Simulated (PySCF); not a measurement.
# C2H (SMILES [C]#C) at U-wB97X-V/STO-3G

Aim: the vertical doublet–quartet gap of C2H at U-wB97X-V/STO-3G, from 2 runs. Input form: a Python script.

Program for the calculation: PySCF 2.14.0.

20 further runs of the same task are left out: 6 that didn't finish, 14 set aside as unsound or not needed.

## Step 1: The system as given

C2H has 3 atoms, charge 0, and is taken as a doublet. As SMILES, `[C]#C`. The shape is that of a PBE0-D4/def2-TZVP optimisation.

Bond lengths: C1–C2 1.200 Å, C2–H3 1.066 Å. Angles: C1–C2–H3 179.9°.

## Step 2: A single-point energy at U-wB97X-V/STO-3G

The input, run.py:

```python
# [C]#C
from pyscf import gto, dft

molecule = gto.M(
    atom='''
C        0.615300       0.875800       0.435300
C       -0.023900      -0.034000      -0.016400
H       -0.591400      -0.841800      -0.418800
''',
    charge=0,
    max_memory=1860,
    basis='sto-3g',
    verbose=3,
    spin=1,
)

ks = dft.UKS(molecule)
ks.xc = 'wb97x-v'
ks.conv_tol = 1e-10
ks.nlcgrids.level = 1
ks.grids.level = 5
ks.kernel()
if not ks.converged:
    ks = ks.newton().run(ks.mo_coeff, ks.mo_occ)

e_final = ks.e_tot
print('E(%s) = %.9f' % ('WB97X-V', e_final))
```

The run is started by

```
$ OMP_NUM_THREADS=1 python run.py
```

Output:

```text
converged SCF energy = -75.6161056929523  <S^2> = 0.77597848  2S+1 = 2.0258119
E(WB97X-V) = -75.616105693
```

Run time: 11 s. Hardware: 1 thread of Arm Neoverse V1, shared host; peak memory 0.17 GiB.

## Step 3: The quartet, same level

The input, mol.xyz:

```xyz
3
C2H
C      0.615300     0.875800     0.435300
C     -0.023900    -0.034000    -0.016400
H     -0.591400    -0.841800    -0.418800
```

The input, job.py:

```python
from pyscf import gto, dft

molecule = gto.Mole()
molecule.atom = 'mol.xyz'
molecule.verbose = 3
molecule.basis = 'sto-3g'
molecule.max_memory = 1860
molecule.spin = 3
molecule.build()

myscf = dft.UKS(molecule)
myscf.xc = 'wb97x-v'
myscf.nlcgrids.level = 1
myscf.grids.level = 5
myscf.conv_tol = 1e-10
myscf.kernel()
if not myscf.converged:
    myscf = myscf.newton().run(myscf.mo_coeff, myscf.mo_occ)

energy = myscf.e_tot
print('Final energy', energy)
```

The run is started by

```
$ OMP_NUM_THREADS=1 python job.py
```

Output:

```text
WARN: HOMO 0.184335252712441 >= LUMO -0.249222967368977

converged SCF energy = -75.334347635865  <S^2> = 3.7515124  2S+1 = 4.0007561
Final energy -75.33434763586502
```

Run time: 11 s. Hardware: 1 thread of Arm Neoverse V1, shared host; peak memory 0.17 GiB.

## Step 4: Results

At U-wB97X-V/STO-3G:

| quantity | value |
| --- | --- |
| doublet: total energy | -75.61611 Eh |
| doublet: dipole moment | 0.28 D |
| doublet: HOMO energy (highest over α and β) | -9.01 eV |
| doublet: LUMO energy (lowest over α and β) | 0.17 eV |
| doublet: ⟨S²⟩ | 0.776 |
| quartet: total energy | -75.33435 Eh |
| quartet: dipole moment | 0.22 D |
| quartet: HOMO energy (highest over α and β) | -1.14 eV |
| quartet: LUMO energy (lowest over α and β) | -0.03 eV |
| quartet: ⟨S²⟩ | 3.752 |
| vertical energy of the quartet above the doublet | 7.667 eV |

**Reading.** At this shape the quartet lies 7.67 eV (177 kcal/mol) above the doublet. In a minimal basis such a difference can be off by several eV, whatever the method.
